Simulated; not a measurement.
A geometry optimisation was started from the structure below. PH3, start shape: T-shaped.

```xyz
4

P     -0.3579     0.0000     0.0000
H     -0.3579     0.0000     1.4316
H     -0.3579     0.0000    -1.4316
H      1.0737     0.0000     0.0000
```
Charge 0, spin multiplicity 1.

Q: Does this structure survive relaxation with frozen-core CCSD(T)/def2-TZVP, restricted, and what comes out?

A: After 5 energy evaluations the energy has fallen by 35.7 kcal/mol and the intended bonds are there, in a shape that is trigonal planar. The end point (D3h): first-order saddle, 1115i cm⁻¹. The lowest imaginary mode moves mainly H2, H3, H4.
Pushed off the saddle, the structure relaxes by a further 34.4 kcal/mol and now the bonds are those of the previous point, in a shape that is pyramidal, angles summing to 281° (now against before: sorted bond angles differing by up to 26°). The end point (C3v): minimum.

Final distances P1–H2 1.417 Å, P1–H3 1.417 Å, P1–H4 1.417 Å; angles at P1 94, 94, 94°.

Bonds are judged by distance (1.2 times the sum of covalent radii, 1.32 for bridging hydrogen, 1.5 where pieces are held stiffly; atoms across a flat four-ring of two O, N, S or halogen bridges, and doubly bridged s-block atoms, are not joined).
